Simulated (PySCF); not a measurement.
Isomers of C8H8O.

All values: PBE0/pcSseg-1 (PySCF) at GFN2-xTB geometries, gas phase, one conformer each.

Question: Rank by HOMO–LUMO gap, lowest first.
A. phthalan, `c1ccc2c(c1)COC2`
B. `Cc1cccccc1=O`
C. `[CH2:1]=[CH:2]/[C:3]([CH:4]=[O:5])=[CH:6]\[C:7]#[C:8][CH3:9]` with C1–C2–C3–C4 -14°, C2–C3–C4–O5 176°
D. `[CH:1]#[C:2][C:3]1=[CH:4][CH2:5][CH2:6][CH2:7][C:8]1=[O:9]` with C3–C4–C5–C6 -21°, C4–C5–C6–C7 51°, C5–C6–C7–C8 -60°, C6–C7–C8–O9 -145°
E. `[CH2:1]=[C:2]1[CH:3]=[CH:4]/[C:5]1=[CH:6]\[C:7]([CH3:8])=[O:9]` with C5–C6–C7–C8 178°
F. `[CH3:1][O:2][CH:3]1[c:4]2[cH:5][cH:6][cH:7][cH:8][c:9]21` with C1–O2–C3–C4 83°

Answer: C (4.32 eV), B (4.57 eV), E (5.17 eV), D (5.38 eV), A (6.33 eV), F (6.61 eV).

Question: Rank by the highest Hirshfeld charge on any atom, highest value first.
A. `[CH3:1][O:2][CH:3]1[c:4]2[cH:5][cH:6][cH:7][cH:8][c:9]21` with C1–O2–C3–C4 83°
B. `[CH3:1][C:2](=[O:3])[c:4]1[cH:5][cH:6][cH:7][cH:8][cH:9]1` with C1–C2–C4–C5 0°
C. `[O:1]=[CH:2][CH2:3][c:4]1[cH:5][cH:6][cH:7][cH:8][cH:9]1` with O1–C2–C3–C4 -122°, C2–C3–C4–C5 -85°
D. `[CH2:1]=[CH:2][c:3]1[cH:4][cH:5][c:6]([OH:7])[cH:8][cH:9]1` with C1–C2–C3–C4 179°, C5–C6–O7–H 180° (4-vinylphenol)
E. `Cc1cccc(=O)cc1`

Answer: D (+0.181 e), B (+0.162 e), C (+0.136 e), E (+0.117 e), A (+0.056 e).

Question: Rank by dipole moment, highest first.
A. `[CH:1]#[C:2][C:3]1=[CH:4][CH2:5][CH2:6][CH2:7][C:8]1=[O:9]` with C3–C4–C5–C6 -21°, C4–C5–C6–C7 51°, C5–C6–C7–C8 -60°, C6–C7–C8–O9 -145°
B. `[CH3:1][C:2](=[O:3])[c:4]1[cH:5][cH:6][cH:7][cH:8][cH:9]1` with C1–C2–C4–C5 0°
C. `[CH3:1][O:2][CH:3]1[c:4]2[cH:5][cH:6][cH:7][cH:8][c:9]21` with C1–O2–C3–C4 83°
D. `[CH2:1]=[CH:2][c:3]1[cH:4][cH:5][cH:6][cH:7][c:8]1[OH:9]` with C1–C2–C3–C4 8°, C7–C8–O9–H 0°
E. `[O:1]=[CH:2][CH2:3][c:4]1[cH:5][cH:6][cH:7][cH:8][cH:9]1` with O1–C2–C3–C4 -122°, C2–C3–C4–C5 -85°
F. `Cc1cccc(=O)cc1`

Answer: F (5.05 D), A (4.01 D), B (3.13 D), E (2.77 D), D (1.62 D), C (1.26 D).

All values together:

```csv
SMILES,μ (D),HOMO (eV),LUMO (eV),lowest IAO charge (e),highest IAO charge (e),lowest Hirshfeld charge (e),highest Hirshfeld charge (e)
Cc1cccccc1=O,3.97,-6.79,-2.22,-0.478 (O),+0.316 (C),-0.261 (O),+0.119 (C)
O=CCc1ccccc1,2.77,-7.14,-0.92,-0.380 (O),+0.277 (C),-0.226 (O),+0.136 (C)
C#CC1=CCCCC1=O,4.01,-7.17,-1.79,-0.402 (O),+0.376 (C),-0.231 (O),+0.157 (C)
c1ccc2c(c1)COC2,1.55,-6.76,-0.43,-0.408 (O),+0.154 (H),-0.160 (O),+0.052 (H)
C=Cc1ccccc1O,1.62,-6.29,-1.02,-0.476 (O),+0.365 (H),-0.172 (O),+0.182 (H)
C=C/C(C=O)=C\C#CC,4.04,-6.70,-2.38,-0.437 (C),+0.248 (C),-0.225 (O),+0.118 (C)
CC(=O)c1ccccc1,3.13,-7.37,-1.66,-0.479 (C),+0.381 (C),-0.231 (O),+0.162 (C)
COC1c2ccccc21,1.26,-7.21,-0.60,-0.379 (O),+0.161 (H),-0.147 (O),+0.056 (H)
C=C1C=C/C1=C\C(C)=O,2.49,-7.08,-1.90,-0.478 (C),+0.379 (C),-0.243 (O),+0.153 (C)
C=Cc1ccc(O)cc1,1.39,-6.14,-0.84,-0.472 (O),+0.364 (H),-0.185 (O),+0.181 (H)
Cc1cccc(=O)cc1,5.05,-6.79,-2.23,-0.471 (O),+0.325 (C),-0.277 (O),+0.117 (C)
O[C@@]12[C@H]3C=C[C@@H]1[C@@H]2C=C3,1.35,-6.47,0.09,-0.515 (O),+0.358 (H),-0.215 (O),+0.172 (H)
```

Conformers: `[O:1]=[CH:2][CH2:3][c:4]1[cH:5][cH:6][cH:7][cH:8][cH:9]1` with O1–C2–C3–C4 -122°, C2–C3–C4–C5 -85°; `[CH:1]#[C:2][C:3]1=[CH:4][CH2:5][CH2:6][CH2:7][C:8]1=[O:9]` with C3–C4–C5–C6 -21°, C4–C5–C6–C7 51°, C5–C6–C7–C8 -60°, C6–C7–C8–O9 -145°; `[CH2:1]=[CH:2][c:3]1[cH:4][cH:5][cH:6][cH:7][c:8]1[OH:9]` with C1–C2–C3–C4 8°, C7–C8–O9–H 0°; `[CH2:1]=[CH:2]/[C:3]([CH:4]=[O:5])=[CH:6]\[C:7]#[C:8][CH3:9]` with C1–C2–C3–C4 -14°, C2–C3–C4–O5 176°; `[CH3:1][C:2](=[O:3])[c:4]1[cH:5][cH:6][cH:7][cH:8][cH:9]1` with C1–C2–C4–C5 0°; `[CH3:1][O:2][CH:3]1[c:4]2[cH:5][cH:6][cH:7][cH:8][c:9]21` with C1–O2–C3–C4 83°; `[CH2:1]=[C:2]1[CH:3]=[CH:4]/[C:5]1=[CH:6]\[C:7]([CH3:8])=[O:9]` with C5–C6–C7–C8 178°; `[CH2:1]=[CH:2][c:3]1[cH:4][cH:5][c:6]([OH:7])[cH:8][cH:9]1` with C1–C2–C3–C4 179°, C5–C6–O7–H 180°; `[OH:1][C@@:2]12[C@H:3]3[CH:4]=[CH:5][C@@H:6]1[C@@H:7]2[CH:8]=[CH:9]3` with H–O1–C2–C3 -72°, O1–C2–C3–C4 131°, C2–C3–C4–C5 15°, C4–C5–C6–C7 56°, C5–C6–C7–C8 1°.

Cost: 12 timed runs behind this (PBE0/pcSseg-1 NMR shielding; inputs of 17 atoms) took 20 s to 2.4 min of wall time each (median 29 s), on one thread of Intel Xeon 6975P-C or Intel Xeon at 2.5 GHz (where recorded). Some hosts were shared with other jobs.
